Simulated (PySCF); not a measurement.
Core binding energy against partial charge

Compound: C3H6N2.
Numbering: `[CH2:1]=[CH:2]/[CH:3]=[N:4]/[NH2:5]`

Geometry (GFN2-xTB, Å), atoms numbered from 1 in this order:
```
atom  x, y, z in Å
C1     2.221    0.351   -0.202
C2     1.128   -0.397   -0.071
C3    -0.204    0.098   -0.289
N4    -1.207   -0.678   -0.157
N5    -2.452   -0.207   -0.279
H6     2.163    1.391   -0.480
H7     3.206   -0.047   -0.036
H8     1.192   -1.439    0.207
H9    -0.321    1.153   -0.571
H10   -2.590    0.698   -0.726
H11   -3.130   -0.920   -0.498
```

Binding energies: delta-SCF UKS SCAN, pcX-2 on the ionised atom, pcseg-1 elsewhere, spin-free X2C in PySCF 2.14.0. Charges: PBE0/pcSseg-1 ground-state density, for the ionised atom.

| atom | environment | C 1s (eV) | Mulliken (e) | IAO (e) | Hirshfeld (e) | ESP (e) |
| --- | --- | --- | --- | --- | --- | --- |
| C1 | terminal =CH2 carbon | 289.58 | -0.158 | -0.331 | -0.108 | -0.447 |
| C2 | alkene CH carbon | 290.40 | -0.193 | -0.136 | -0.052 | -0.205 |
| C3 | C=N carbon | 290.99 | +0.074 | -0.058 | -0.015 | +0.262 |

Give the correlation coefficient and slope of binding energy on charge for each scheme.

Hirshfeld: r = 1.00, slope 15.0 eV per e; IAO: r = 0.99, slope 5.0 eV per e; ESP: r = 0.96, slope 1.9 eV per e; Mulliken: r = 0.74, slope 3.6 eV per e. On 3 points no scheme stands out.

The point-charge model writes a binding energy as kq + V + constant, with V the potential of the other atoms' charges at the site. What does it give with the Hirshfeld charges?

V = Σ 14.40 eV Å × q/r over all other atoms: +0.87 eV at C1, -0.18 eV at C2, -0.74 eV at C3. Fitting binding energy − V to q gives k = 32.3 eV per e and leaves an rms residual of 0.02 eV, against 0.01 eV for the fit on q alone. The model has no term for differences in relaxation between sites.

The unrestricted hole states depart most from a pure doublet (⟨S²⟩ = 0.75; over 0.85 named) for C 1s of C2 (0.89), which makes this value less certain. The structure is a single GFN2-xTB conformer in the gas phase; no vibrational or solvent corrections.

Time and hardware: of two timed runs behind this (inputs of 11 atoms), the shorter needed 22 s of wall time and the longer 32 s, on one thread of Arm Neoverse V2 (where recorded). Among them: PBE0/pcSseg-1 NMR shielding, 22 s. Some hosts were shared with other jobs.
